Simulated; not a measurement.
C4H5F, SMILES `CC1(F)C=C1`, 10 atoms. The species carries charge 0 and has multiplicity 1. All runs use 2 threads of an Arm Neoverse V1 on a shared host. Correlated methods freeze the cores.

Task: How many basis functions does each run have, and how long does it take? RHF-CCSD(T)/def2-TZVPP energy; RKS B97M-V/def2-TZVPP energy; RKS ωB97M-V/def2-QZVPP energy; RHF-CCSD(T)/def2-SVP energy; RKS ωB97M-V/def2-SVP energy; RKS PBE0-D4/def2-TZVP frequencies; RKS revPBE-D4/def2-TZVPP energy; RKS PBE0-D4/def2-TZVPP energy; RHF-MP2/def2-QZVPP energy; RKS PBE0-D4/def2-SVP energy; RKS PBE0-D4/def2-TZVP relaxation (6 steps); RKS PBE-QIDH (frozen core)/def2-TZVPP energy. (An estimate is asked.)

Result: the program gave: Other jobs shared the machine, so times are rough.

```tsv
level	job	functions	wall time	peak host memory (GiB)
RKS PBE0-D4/def2-SVP	energy	95	1.5 s	0.18
RKS revPBE-D4/def2-TZVPP	energy	225	3 s	0.24
RKS PBE0-D4/def2-TZVPP	energy	225	4 s	0.42
RKS ωB97M-V/def2-SVP	energy	95	6.5 s	0.25
RHF-CCSD(T)/def2-SVP	energy	95	7 s	0.4
RKS PBE-QIDH (frozen core)/def2-TZVPP	energy	225	7.5 s	0.53
RKS B97M-V/def2-TZVPP	energy	225	14 s	0.3
RKS PBE0-D4/def2-TZVP	relaxation (6 steps)	185	30 s	0.4
RKS ωB97M-V/def2-QZVPP	energy	435	30 s	1.4
RHF-MP2/def2-QZVPP	energy	435	33 s	2.4
RHF-CCSD(T)/def2-TZVPP	energy	225	3.2 min	3.8
RKS PBE0-D4/def2-TZVP	frequencies	185	3.4 min	0.41
```
